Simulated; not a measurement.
The input, for the program:

```yaml
crystal:
  periodic: [false, false, false]
  atoms:
    - {symbol: Al, position_ang: [0.000000, 0.000000, 0.000000]}
    - {symbol: P, position_ang: [0.000000, 0.000000, 2.208000]}
basis:
  gaussian: {orbitals: 6-31G}
total_charge: 1
magnetization: {spin_polarized: false, initial_magnetization: 1}
correlation: {method: ccsdt_q_b, electrons: all}
output: {forces: true}
```

```sh
$ dft run in.yaml --threads 1 --pin off --events-out ev --progress --plain --max-ram 2393MiB
```

The program prints:

```
495 factors; integrals over basis functions are off by at most 1.1e-7 eV
mean field evaluation 1: about -15840.3449 eV, gradient 2.0e1 eV
mean field evaluation 2: about -15840.3486 eV, gradient 2.0e1 eV
mean field evaluation 4: about -15842.7091 eV, gradient 6.1e0 eV
mean field evaluation 8: about -15843.0890 eV, gradient 3.4e-1 eV
mean field evaluation 16: about -15840.3451 eV, gradient 2.0e1 eV
mean field evaluation 32: about -15840.3449 eV, gradient 2.0e1 eV
mean field evaluation 64: about -15843.0960 eV, gradient 5.3e-7 eV
mean field evaluation 96: about -15843.0003 eV, gradient 1.1e0 eV
mean field evaluation 128: about -15843.0802 eV, gradient 8.6e-1 eV
mean field evaluation 160: about -15843.0995 eV, gradient 1.5e-1 eV
mean field evaluation 192: about -15838.5656 eV, gradient 5.0e-1 eV
mean field evaluation 224: about -15839.2585 eV, gradient 2.9e-1 eV
mean field evaluation 256: about -15842.2460 eV, gradient 1.8e-1 eV
mean field evaluation 288: about -15835.1369 eV, gradient 8.7e-1 eV
mean field evaluation 320: about -15838.7308 eV, gradient 2.3e-1 eV
mean field evaluation 352: about -15838.5611 eV, gradient 9.8e-3 eV
mean field evaluation 384: about -15838.9590 eV, gradient 5.0e0 eV
mean field evaluation 416: about -15843.0959 eV, gradient 5.1e-2 eV
mean field evaluation 448: about -15842.2438 eV, gradient 8.5e-2 eV
mean field evaluation 480: about -15838.5611 eV, gradient 8.2e-4 eV
mean field evaluation 512: about -15838.5645 eV, gradient 2.1e-1 eV
mean field -15843.09598057 eV, -582.2230384498 hartree, gradient 1.9e-6 eV, S^2 0.750000; 12 other end points of the search recorded, 0 dependent functions left out
mean field evaluation 544: about -15844.1582 eV, gradient 5.4e0 eV
mean field evaluation 576: about -15844.7470 eV, gradient 6.7e-2 eV
mean field evaluation 608: about -15843.0721 eV, gradient 3.1e-3 eV
mean field evaluation 640: about -15841.1773 eV, gradient 7.1e0 eV
mean field evaluation 672: about -15841.4694 eV, gradient 2.0e0 eV
mean field evaluation 704: about -15842.7364 eV, gradient 3.2e0 eV
determinant -15843.09598057 eV, -582.2230384498 hartree, with singles and doubles -15845.38190950 eV, -582.3070447887 hartree
determinant -15843.08649628 eV, -582.2226899084 hartree, with singles and doubles -15845.97044797 eV, -582.3286731785 hartree
determinant -15842.24206566 eV, -582.1916576557 hartree, with singles and doubles -15844.38170258 eV, -582.2702878622 hartree
mean field evaluation 736: about -15843.0827 eV, gradient 2.9e-2 eV
unrestricted determinant -15844.74123067 eV, -582.2835002758 hartree, S^2 1.7793
reference -15843.08649628 eV, -582.2226899084 hartree; 14, 13 occupied and 12, 13 virtual orbitals, 495 factors
Error: the run needs more than the 2.33 GiB of memory given, because the steps of its equations don't fit beside its arrays
refused for memory
```

The run gave no result to rely on (out of memory).

Ran on 1 thread of Intel Xeon Platinum 8488C, shared host: 36 s wall, 1.1 GiB peak host memory.
